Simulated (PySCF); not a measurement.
Species: 1-pentyne, C₅H₈.
Numbering: `[CH:1]#[C:2][CH2:3][CH2:4][CH3:5]` (hydrogens: H6 on C1; H7, H8 on C3; H9, H10 on C4; H11, H12, H13 on C5)

The same species was optimised twice, with GFN2-xTB and with PBE0-D3(BJ)/def2-SVP (PySCF), and the same property calculations (PySCF, gas phase) were run on both structures.

| coordinate | GFN2-xTB | PBE0-D3(BJ)/def2-SVP | change |
| --- | --- | --- | --- |
| C1–H6 (Å) | 1.049 | 1.074 | +0.025 |
| C1≡C2 (Å) | 1.196 | 1.211 | +0.015 |
| C5–H11 (Å) | 1.088 | 1.102 | +0.014 |
| C5–H13 (Å) | 1.088 | 1.102 | +0.014 |
| C5–H12 (Å) | 1.088 | 1.100 | +0.012 |
| C3–H8 (Å) | 1.094 | 1.105 | +0.011 |
| C3–H7 (Å) | 1.094 | 1.105 | +0.011 |
| C4–H10 (Å) | 1.092 | 1.102 | +0.010 |
| C4–H9 (Å) | 1.092 | 1.102 | +0.010 |
| C2–C3 (Å) | 1.448 | 1.457 | +0.009 |
| C4–C5 (Å) | 1.523 | 1.519 | -0.004 |
| C3–C4 (Å) | 1.533 | 1.531 | -0.002 |
| H7–C3–H8 (°) | 108.1 | 105.7 | -2.4 |
| C2–C3–C4 (°) | 111.6 | 113.6 | +2.0 |
| H9–C4–H10 (°) | 107.7 | 106.0 | -1.7 |
| C3–C4–C5 (°) | 111.2 | 112.5 | +1.3 |
| H11–C5–H13 (°) | 108.3 | 107.4 | -0.9 |
| C4–C5–H11 (°) | 110.6 | 111.4 | +0.8 |
| C4–C5–H13 (°) | 110.6 | 111.4 | +0.8 |
| C4–C5–H12 (°) | 110.6 | 111.3 | +0.7 |
| C2–C3–C4–C5 (°) | 180 | 180 | 0 |

Rotational constants: A = 23390, B = 2274, C = 2156 MHz (GFN2-xTB) against A = 23694, B = 2220, C = 2110 MHz (PBE0-D3(BJ)/def2-SVP). Point groups within 0.08 Å: Cs and Cs.

On the GFN2-xTB structure: HOMO (eV) -7.67 [PBE0/pcSseg-1]; LUMO (eV) 1.22 [PBE0/pcSseg-1]; dipole (D) 0.85 [PBE0/pcSseg-1]; GIAO shielding of C1 (ppm) 112.7 [PBE0/pcSseg-1]; GIAO shielding of C2 (ppm) 97.7 [PBE0/pcSseg-1]; GIAO shielding of C3 (ppm) 163.3 [PBE0/pcSseg-1]; GIAO shielding of C4 (ppm) 158.3 [PBE0/pcSseg-1]; GIAO shielding of C5 (ppm) 169.9 [PBE0/pcSseg-1].

Problem. What do these properties become on the PBE0-D3(BJ)/def2-SVP structure?

Solution. 
| property | level | on GFN2-xTB | on PBE0-D3(BJ)/def2-SVP | change |
| --- | --- | --- | --- | --- |
| HOMO (eV) | PBE0/pcSseg-1 | -7.67 | -7.63 | +0.04 |
| LUMO (eV) | PBE0/pcSseg-1 | 1.22 | 1.13 | -0.09 |
| dipole (D) | PBE0/pcSseg-1 | 0.85 | 0.85 | 0.00 |
| energy, GFN2-xTB geometry as zero (kcal/mol) | PBE0/pcSseg-1 | 0.0 | -0.4 | -0.4 |
| GIAO shielding of C1 (ppm) | PBE0/pcSseg-1 | 112.7 | 110.6 | -2.1 |
| GIAO shielding of C2 (ppm) | PBE0/pcSseg-1 | 97.7 | 97.1 | -0.6 |
| GIAO shielding of C3 (ppm) | PBE0/pcSseg-1 | 163.3 | 161.4 | -1.9 |
| GIAO shielding of C4 (ppm) | PBE0/pcSseg-1 | 158.3 | 158.0 | -0.3 |
| GIAO shielding of C5 (ppm) | PBE0/pcSseg-1 | 169.9 | 168.3 | -1.6 |

The heavy atoms differ by 0.023 Å rms after alignment. Among all bonds C1–H6 changes most (+0.025 Å). Changes are differences of the printed values. Neither structure is proved a minimum here.

Conformer computed: `[CH:1]#[C:2][CH2:3][CH2:4][CH3:5]`: C2–C3–C4–C5 180°.

Wall times with 13 atoms in the input: PBE0/pcSseg-1 NMR shielding (2 runs), 6.9 to 12 s each; PBE0-D3(BJ)/def2-SVP geometry optimisation, 22 s. They ran on one thread (processor not recorded). The times give a sense of scale, and aren't a controlled comparison.
